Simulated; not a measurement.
in.yaml

```yaml
crystal:
  periodic: [false, false, false]
  atoms:
    - {symbol: H, position_ang: [0.000000, 0.000000, -1.007000]}
    - {symbol: H, position_ang: [0.000000, 0.000000, -0.122000]}
    - {symbol: F, position_ang: [0.000000, 0.000000, 1.129000]}
basis:
  gaussian: {orbitals: STO-3G}
magnetization: {spin_polarized: true, initial_magnetization: 1}
correlation: {method: bccd, electrons: valence}
scf: {lower_state_search: off}
```

```sh
$ dft run in.yaml --threads 1 --pin off --events-out ev --progress --plain --max-ram 2393MiB
```

Log:

```
these checks for a lower state are left out or cut short: stability, starts, cluster_reference, orbital_swaps, neighbouring_geometries, increment
89 factors; integrals over basis functions are off by at most 5.0e-6 eV
mean field evaluation 1: about -2692.8868 eV, gradient 1.3e1 eV
mean field evaluation 2: about -2692.9214 eV, gradient 1.3e1 eV
mean field evaluation 4: about -2695.2749 eV, gradient 2.2e0 eV
mean field evaluation 8: about -2695.3641 eV, gradient 7.8e-2 eV
mean field -2695.36417270 eV, -99.0528063633 hartree, gradient 2.3e-6 eV, S^2 0.785401; 0 other end points of the search recorded, 0 dependent functions left out
1 core orbitals not correlated: weight in the atoms' cores, before any rotation towards them, 1.000 or more for the frozen orbitals, at most 0.000 for the correlated occupied ones
reference -2695.36417270 eV, -99.0528063633 hartree; 5, 4 occupied and 1, 2 virtual orbitals, 89 factors
second order -0.41428788 eV of doubles, -0.00000000 eV of singles
cycle   1  -0.58959894 eV  change   -1.8e-1 eV  update   3.8e-2
cycle   2  -0.74341886 eV  change   -1.5e-1 eV  update   2.2e-2
cycle   3  -0.76001500 eV  change   -1.7e-2 eV  update   7.9e-3
cycle   4  -0.76777098 eV  change   -7.8e-3 eV  update   2.9e-3
cycle   5  -0.76824926 eV  change   -4.8e-4 eV  update   1.4e-3
cycle   6  -0.76782248 eV  change    4.3e-4 eV  update   2.7e-4
cycle   7  -0.76810313 eV  change   -2.8e-4 eV  update   6.1e-5
cycle   8  -0.76809847 eV  change    4.7e-6 eV  update   1.2e-5
cycle   9  -0.76808569 eV  change    1.3e-5 eV  update   3.7e-6
cycle  10  -0.76808787 eV  change   -2.2e-6 eV  update   8.5e-7
Total energy: -2696.13226057 eV, -99.0810330719 hartree
Checks for a lower state left out: stability, starts, cluster_reference, orbital_swaps, neighbouring_geometries, increment
```

Ran on 1 thread of Arm Neoverse V1, shared host: 0.09 s wall, 0.16 GiB peak host memory.
